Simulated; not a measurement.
Reading a saddle point

A first-order saddle point of SiH₄O, closed shell, PBE0-D4/def2-TZVP, with one imaginary mode of 1526i cm⁻¹:

```xyz
6
angstrom
Si -0.5058 0.4448 -0.4717
H 1.0818 0.1530 -0.6919
O 0.9864 -0.1925 0.5125
H -1.4633 -0.7062 -0.3895
H -1.1036 1.4563 0.4546
H 1.0046 -1.1555 0.5860
```

Computed with an electronic-structure code (basis: def2-TZVPP and def2-QZVPP); correlated methods freeze the cores. Extrapolation: Hartree–Fock as exp(−7.88 √X), correlation as X^−2.97.

Question: Which contacts change along the imaginary mode, and what lies on either side? (Judge from chemistry; the calculation decides.)

Answer: By the calculation: The step is SiH₂ + H₂O → SiH₄O ([OH][SiH3]), with the molecules in contact on both sides. Shortening one way: Si1–H2, Si1–O3; lengthening the same way: H2–O3.
| pair | one side (Å) | saddle (Å) | other side (Å) |
| --- | --- | --- | --- |
| Si1–H2 | 2.56 | 1.63 | 1.49 |
| Si1–O3 | 2.06 | 1.90 | 1.65 |
| H2–O3 | 0.96 | 1.26 | 2.60 |

Question: Which side is lower, and how far does the saddle lie above each? (An estimate is asked for; the value comes from the calculation.)

Answer: By the calculation: The side with Si1–H2, Si1–O3 short is lower by 2.587 eV; the saddle lies 3.594 eV above it and 1.006 eV above the other (CCSD(T) at an estimated basis limit (MP2 extrapolated from triple and quadruple zeta, plus CCSD(T) − MP2 in triple zeta); electronic energies).

No T1 diagnostic of these runs exceeds 0.016. The restricted Hartree–Fock reference is unstable towards an unrestricted one at one or more of these structures.

Losses and insertions of silylenes and their heavier kin drive the gas-phase chemistry of silicon and germanium vapour deposition.

Labels in which every atom is bracketed show which atoms are joined, not bond orders.

For scale, one of the runs: CCSD(T)/def2-TZVPP, 129 basis functions, launched by `dft run in.yaml --threads 2 --pin off --events-out ev --progress --plain --max-ram 4352MiB`. The run took about 6.5 s on 2 CPU threads of an Arm Neoverse V1 (shared host).
